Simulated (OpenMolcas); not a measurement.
# [NH4]+ (ammonium) at 3 levels

Aim: a comparison of 3 runs (B2PLYP/STO-3G, UB3LYP/STO-3G, CISD/STO-3G) of [NH4]+ (ammonium). 

The calculation is run with OpenMolcas 26.06.

## 1. The system as given

[NH4]+ has 5 atoms, charge +1, and is taken as a singlet. SMILES: `[NH4+]`. The N1–H3 distance was set to 1.535 Å, away from the relaxed value. At this shape a bond of the SMILES string is far longer than usual.

Bond lengths: N1–H2 1.024 Å, N1–H4 1.024 Å, N1–H5 1.024 Å. Angles: H2–N1–H4 109.5°, H2–N1–H5 109.5°, H4–N1–H5 109.5°.

## 2. The energy at B2PLYP/STO-3G (run 1)

test.inp

```
&GATEWAY
 BasLib=$CurrDir
 Coord
 5
 angstrom
 N        0.486275      -0.108085      -0.117616
 H        0.939595      -0.555955       0.683394
 H       -0.972430       0.216180       0.235210
 H        0.510205      -0.741555      -0.921266
 H        0.981425       0.757035      -0.350196
 Basis=STO-3G
 Group=NoSym

&SEWARD
 GridInput
 Grid=UltraFine
 End of Grid

&SCF
 Charge=1
 KSDFT=B2PLYP_SCF
 Thresholds=1e-10 1e-07 1e-07 1e-05
 PrOrbitals=1 1

&MBPT2
 Frozen=1
```

The basis set STO-3G is read from a file made from the Basis Set Exchange's data (not shown).

Started as:

```bash
$ export MOLCAS_MEM=1860
$ pymolcas test.inp > test.log
```

Log:

```text
--- Start Module: gateway ---
[...]
--- Stop Module: gateway /rc=_RC_ALL_IS_WELL_ ---
[...]
      Basis functions            9
[...]
--- Start Module: scf ---
[...]
       Convergence after  12 Iterations
[...]
::    Total KS-DFT energy                             -55.9897690569
[...]
      Total spin, S                                     0.0000000000
[...]
      Total electronic charge=   10.000000
      Total            charge=    1.000000
[...]
      Dipole Moment (debye):
      Origin of the operator (angstrom)=    0.4591   -0.1020   -0.1110
                   X= -1.0167E+00               Y=  2.2595E-01               Z=  2.4589E-01           Total=  1.0701E+00
      Center of Charge (angstrom)
[...]
--- Stop Module: scf /rc=_RC_ALL_IS_WELL_ ---
[...]
--- Start Module: mbpt2 ---
[...]
 ###    WARNING: MP2 implementation intended for RHF references only         ###
 ###############################################################################
MBPT2 WARNING: Reference function according to RunFile:KS-DFT
I'll assume you know what you're doing and continue
WARNING!
Default frozen orbitals as non valence orbitals is overwritten by user input.
Default values:   1
[...]
       Reference weight ( Cref**2 )         =        0.94263
::    Total MBPT2 energy                              -56.0907133341
[...]
      Total MBPT2 calculations                           0.04      0.03
--- Stop Module: mbpt2 /rc=_RC_ALL_IS_WELL_ ---
[...]
```

It took 3.6 s on 1 thread of Arm Neoverse V2, shared host; peak memory 0.37 GiB.

## 3. A single-point energy at UB3LYP/STO-3G (run 2)

test.input

```
* H4N Kohn-Sham DFT

&GATEWAY
 BASLIB = $CurrDir
 COORD
 5
 angstrom
 N        0.486275      -0.108085      -0.117616
 H        0.939595      -0.555955       0.683394
 H       -0.972430       0.216180       0.235210
 H        0.510205      -0.741555      -0.921266
 H        0.981425       0.757035      -0.350196
 BASIS = STO-3G
 GROUP = NoSym

&SEWARD
 GRIDINPUT
 Grid=UltraFine
 End of Grid

&SCF
 UHF
 CHARGE = 1
 KSDFT = B3LYP
 THRESHOLDS = 1e-10 1e-07 1e-07 1e-05
 SCRAMBLE = 0.25
 PRORBITALS = 1 1
```

The basis set STO-3G is read from a file made from the Basis Set Exchange's data (not shown).

Started as:

```bash
$ export MOLCAS_MEM=1860
$ pymolcas test.input > test.log
```

Log:

```text
--- Start Module: gateway ---
[...]
--- Stop Module: gateway /rc=_RC_ALL_IS_WELL_ ---
--- Start Module: seward ---
[...]
      Basis functions            9
--- Stop Module: seward /rc=_RC_ALL_IS_WELL_ ---
--- Start Module: scf ---
[...]
       Convergence after  15 Iterations
[...]
::    Total KS-DFT energy                             -56.1134305913
[...]
      Total spin, S                                    -0.0000000000
[...]
      Total electronic charge=   10.000000
      Total            charge=    1.000000
[...]
      Dipole Moment (debye):
      Origin of the operator (angstrom)=    0.4591   -0.1020   -0.1110
                   X= -8.9116E-01               Y=  1.9804E-01               Z=  2.1553E-01           Total=  9.3800E-01
      Center of Charge (angstrom)
[...]
--- Stop Module: scf /rc=_RC_ALL_IS_WELL_ ---
[...]
```

Run time: 6 s. Hardware: 1 thread of Arm Neoverse V2, shared host; peak memory 0.37 GiB.

## 4. The energy at CISD/STO-3G (run 3)

test.input

```
&gateway
  baslib
  $CurrDir
  coord
  5
  angstrom
  N        0.486275      -0.108085      -0.117616
  H        0.939595      -0.555955       0.683394
  H       -0.972430       0.216180       0.235210
  H        0.510205      -0.741555      -0.921266
  H        0.981425       0.757035      -0.350196
  basis
  STO-3G
  group
  NoSym

&seward

&scf
  charge
  1
  thresholds
  1e-10 1e-07 1e-07 1e-05
  prorbitals
  1 1

&motra
  frozen
  1

&guga
  electrons
  8
  spin
  1
  inactive
  4
  active
  0
  ciall
  1

&cpf
  sdci
```

The basis set STO-3G is read from a file made from the Basis Set Exchange's data (not shown).

Started as:

```bash
$ export MOLCAS_MEM=1860
$ pymolcas test.input > test.log
```

Log:

```text
--- Start Module: gateway ---
[...]
--- Stop Module: gateway /rc=_RC_ALL_IS_WELL_ ---
[...]
      Basis functions            9
[...]
       Convergence after  12 Iterations
[...]
::    Total SCF energy                                -55.7563501431
[...]
      Total spin, S                                     0.0000000000
[...]
      *** WARNING: Default frozen orbitals is overwritten by user input.
      *** Default values:   1
[...]
--- Start Module: guga ---
[...]
--- Stop Module: guga /rc=_RC_ALL_IS_WELL_ ---
--- Start Module: cpf ---
[...]
      Active orbitals                            0       0
[...]
      Spin quantum number                      0.0
[...]
     FINAL CI ENERGY           -55.85696254
     FINAL CORRELATION ENERGY   -0.10061239  REFERENCE ENERGY     -55.75635014
[...]
     REL. CI ENERGY            -55.85696254
[...]
      Total electronic charge=   10.000000
      Total            charge=    1.000000
[...]
      Dipole Moment (debye):
      Origin of the operator (angstrom)=    0.4591   -0.1020   -0.1110
                   X= -6.3622E-01               Y=  1.4137E-01               Z=  1.5387E-01           Total=  6.6965E-01
      Quadrupole Moment (debye*angstrom):
[...]
--- Stop Module: cpf /rc=_RC_ALL_IS_WELL_ ---
[...]
```

Run time: 1.6 s. Hardware: 1 thread of Arm Neoverse V2, shared host; peak memory 0.37 GiB.

## 5. Overview of the runs

```csv
run,level,frozen core orbitals,scramble,energy (Eh),HOMO energy (eV),LUMO energy (eV),HOMO–LUMO gap (eV),wall time
1,B2PLYP/STO-3G,1,–,-56.017024,-20.33,-5.35,14.98,3.6 s
2,UB3LYP/STO-3G,–,0.25,-56.113431,-18.81,-7.58,11.23,6 s
3,CISD/STO-3G,1,–,-55.856963,-22.47,-2.14,20.33,1.6 s
```

## 6. What came out

| quantity | value |
| --- | --- |
| run 3: total energy | -55.85696 Eh |
| run 3: HOMO energy (Hartree–Fock orbitals) | -22.47 eV |
| run 3: LUMO energy (Hartree–Fock orbitals) | -2.14 eV |
| run 3: HOMO–LUMO gap (Hartree–Fock orbitals) | 20.33 eV |
| run 3: correlation energy (1 core orbital frozen) | -100.6 mEh |

For B2PLYP the log adds the whole second-order term; the table takes 0.27 of it, as the functional is defined. Totals of different functionals can't be ranked against each other. In runs 1, 2, 3 the basis is minimal, so the values are rough. All runs together took 11 s, the longest 6 s.
